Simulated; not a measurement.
The input, for the program:

```yaml
crystal:
  periodic: [false, false, false]
  atoms:
    - {symbol: B, position_ang: [0.000000, -0.119676, 1.348457]}
    - {symbol: Al, position_ang: [0.000000, 0.089420, -0.482643]}
    - {symbol: H, position_ang: [0.000000, -1.110050, -1.543462]}
basis:
  gaussian: {orbitals: "6-31G*"}
magnetization: {spin_polarized: true, initial_magnetization: 1}
correlation: {method: bccd_t, electrons: all, diis_vectors: 4}
accuracy: high
```

```sh
$ dft run in.yaml --threads 1 --pin off --events-out ev --progress --plain --max-ram 2393MiB
```

Log:

```
669 factors; integrals over basis functions are off by at most 3.1e-9 eV
mean field evaluation 1: about -7262.9331 eV, gradient 6.7e0 eV
mean field evaluation 2: about -7262.9549 eV, gradient 6.7e0 eV
mean field evaluation 4: about -7263.7369 eV, gradient 1.3e0 eV
mean field evaluation 8: about -7263.7463 eV, gradient 2.3e-1 eV
mean field evaluation 16: about -7265.0907 eV, gradient 8.8e-6 eV
mean field evaluation 32: about -7265.0842 eV, gradient 2.4e-1 eV
mean field evaluation 64: about -7263.7529 eV, gradient 7.7e-2 eV
mean field evaluation 96: about -7263.7515 eV, gradient 3.0e-8 eV
mean field evaluation 128: about -7264.7680 eV, gradient 1.6e-7 eV
mean field evaluation 160: about -7261.2026 eV, gradient 1.2e1 eV
...
cycle  43  -3.29395673 eV  change    1.8e-8 eV  update   3.4e-8
cycle  44  -3.29395675 eV  change   -1.5e-8 eV  update   2.5e-8
cycle  45  -3.29395676 eV  change   -1.0e-8 eV  update   1.7e-8
cycle  46  -3.29395677 eV  change   -6.8e-9 eV  update   1.1e-8
cycle  47  -3.29395676 eV  change   5.3e-10 eV  update   7.1e-9
cycle  48  -3.29395676 eV  change    1.3e-9 eV  update   4.9e-9
cycle  49  -3.29395676 eV  change    1.3e-9 eV  update   3.6e-9
cycle  50  -3.29395676 eV  change   8.1e-10 eV  update   2.5e-9
cycle  51  -3.29395676 eV  change   7.7e-12 eV  update   1.8e-9
cycle  52  -3.29395676 eV  change   2.3e-10 eV  update   1.3e-9
perturbative correction -0.16334136 eV, -0.0060026844 hartree
Total energy: -7268.54803792 eV, -267.1142135947 hartree
```

Ran on 1 thread of Arm Neoverse V1, shared host: 30 s wall, 0.17 GiB peak host memory.
